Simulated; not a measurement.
# Volume per atom (Å³) in related cells

A. InP (zinc blende, F-43m)
B. Ge (diamond, Fd-3m)
C. GaAs (zinc blende, F-43m)
D. Si (diamond, Fd-3m)
E. GaN (wurtzite, P6₃mc)
F. SiC (3C, zinc blende, F-43m)

Plane-wave PAW calculations with the program, its PAW set soft_1. Each column's cells are at rest at that level. No structure search was made; lower ones may exist.

```csv
system,PBE
A,26.46
B,23.91
C,23.72
D,20.46
E,11.76
F,10.50
```

With PBE the value is lowest for F and highest for A.
